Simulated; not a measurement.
Input file:

```yaml
crystal:
  periodic: [false, false, false]
  atoms:
    - {symbol: C, position_ang: [0.000000, 0.000000, 0.054784]}
    - {symbol: H, position_ang: [0.000000, 0.683459, -0.895251]}
    - {symbol: H, position_ang: [0.000000, 0.000000, 1.137696]}
    - {symbol: H, position_ang: [0.000000, -0.683459, -0.895251]}
basis:
  gaussian: {orbitals: def2-mTZVP}
total_charge: 1
magnetization: {spin_polarized: false, initial_magnetization: 4}
hamiltonian: {xc: {name: PBE0}}
correlation: {method: bccd, electrons: valence}
```

```sh
$ dft run in.yaml --threads 1 --pin off --events-out ev --progress --plain --max-ram 2393MiB
```

Log:

```
284 factors; integrals over basis functions are off by at most 1.3e-3 eV
mean field evaluation 1: about -1055.1198 eV, gradient 2.0e1 eV
mean field evaluation 2: about -1055.1199 eV, gradient 2.0e1 eV
mean field evaluation 4: about -1056.6727 eV, gradient 8.7e-1 eV
mean field evaluation 8: about -1056.6903 eV, gradient 1.3e-1 eV
mean field evaluation 16: about -1056.6906 eV, gradient 5.6e-6 eV
mean field -1056.69061526 eV, -38.8326638600 hartree, gradient 4.0e-6 eV, S^2 6.000000; 2 other end points of the search recorded, 0 dependent functions left out
mean field evaluation 32: about -1051.9695 eV, gradient 1.3e-1 eV
mean field evaluation 64: about -1051.9732 eV, gradient 9.4e-3 eV
1 core orbitals not correlated: weight in the atoms' cores, before any rotation towards them, 1.000 or more for the frozen orbitals, at most 0.000 for the correlated occupied ones
reference -1051.74146885 eV, -38.6507860842 hartree; 5, 1 occupied and 22, 26 virtual orbitals, 284 factors
second order -2.34384810 eV of doubles, -0.10712865 eV of singles
cycle   1  -2.81624574 eV  change   -3.6e-1 eV  update   5.3e-2
cycle   2  -2.98278590 eV  change   -1.7e-1 eV  update   2.5e-2
cycle   3  -3.00671128 eV  change   -2.4e-2 eV  update   9.6e-3
cycle   4  -3.00863255 eV  change   -1.9e-3 eV  update   4.9e-3
cycle   5  -3.01254336 eV  change   -3.9e-3 eV  update   3.3e-3
cycle   6  -3.01339658 eV  change   -8.5e-4 eV  update   1.7e-3
cycle   7  -3.01412095 eV  change   -7.2e-4 eV  update   4.4e-4
cycle   8  -3.01398998 eV  change    1.3e-4 eV  update   1.4e-4
cycle   9  -3.01394914 eV  change    4.1e-5 eV  update   4.7e-5
cycle  10  -3.01396057 eV  change   -1.1e-5 eV  update   1.3e-5
cycle  11  -3.01395929 eV  change    1.3e-6 eV  update   4.8e-6
Total energy: -1054.75542813 eV, -38.7615470450 hartree
```

Ran on 1 thread of Intel Xeon, shared host: 0.9 s wall, 0.1 GiB peak host memory.
